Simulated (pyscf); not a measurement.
Thermochemistry of product channels of `[CH3][Ga]([F])[F]` + `[ClH]` on the singlet surface, in kcal/mol, from CCSD(T)/def2-TZVPP + ΔMP2(QZVPP) energies (ideal gas, 1 atm, RRHO with modes under 100 cm⁻¹ raised to 100, one conformer, R ln 2 for chiral ones without a mode under 150 cm⁻¹). Single points on ωB97X-D3(BJ)/def2-SVP structures (PySCF, gas phase). Correlated levels are frozen-core, on RHF or UHF. ΔMP2 is the change of the MP2 total energy from the triple- to the quadruple-zeta basis.

```tsv
products	ΔE	ΔH(298 K)	ΔG(298 K)	ΔG(600 K)
`[CH4]` + `[F][Ga]([F])[Cl]`	-22.4	-20.7	-19.6	-18.2
`[CH3][Ga]([F])[Cl]` + `[FH]`	-7.5	-6.3	-6.2	-6.1
```

These are energies of the channels, which say nothing of barriers. The structures of `[CH3][Ga]([F])[F]` and `[CH3][Ga]([F])[Cl]` each keep one small imaginary mode (28i and 18i cm⁻¹), so they aren't strict minima, and their free energies are rougher for it. The CCSD(T) − MP2 part came from the unnamed code, without density fitting, on the same reference. The frozen core leaves the outer d or s,p core shells of the metals and heavy elements correlated in the MP2 and CC values, and def2-TZVPP describes them poorly, which can shift differences by a few kcal/mol. Elements up to Kr have no core potential and no relativistic terms here.
